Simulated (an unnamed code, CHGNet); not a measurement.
**C axis length of 1T (CdI2-type) PdTe₂ at several levels of theory**

No measured value is used here.

```json
[
 {"level (code)": "CHGNet 0.3.0", "value (Å)": "5.280"},
 {"level (code)": "LDA (unnamed code)", "value (Å)": "5.037"},
 {"level (code)": "PBE (unnamed code)", "value (Å)": "[?]"},
 {"level (code)": "PBEsol+SOC (unnamed code)", "value (Å)": "[?]"},
 {"level (code)": "PBE-D3(BJ) (unnamed code)", "value (Å)": "[?]"},
 {"level (code)": "PBE-D4 (unnamed code)", "value (Å)": "5.058"},
 {"level (code)": "rVV10 (unnamed code)", "value (Å)": "5.288"},
 {"level (code)": "HSE06 (unnamed code)", "value (Å)": "5.133"},
 {"level (code)": "PBE0 (unnamed code)", "value (Å)": "5.159"}
]
```

Q: Complete the blanks.

A: 
- PBE (unnamed code), value (Å): 5.210
- PBEsol+SOC (unnamed code), value (Å): 5.096
- PBE-D3(BJ) (unnamed code), value (Å): 5.045

LDA: LDA has no dispersion term either, though it tends to give short spacings of layers, chains or molecules. PBE, PBEsol+SOC, HSE06, PBE0: the cell comes from a level without a dispersion term, which matters for the spacing of layers, chains or molecules. Cutoffs and k meshes differ between the levels. The unnamed code's density-functional and Hartree–Fock values are scalar-relativistic unless marked +SOC, with PAW data made under PBE.

Machine-learned potentials (CHGNet 0.3.0) are trained on DFT data: a solid inside that data is no test of them.
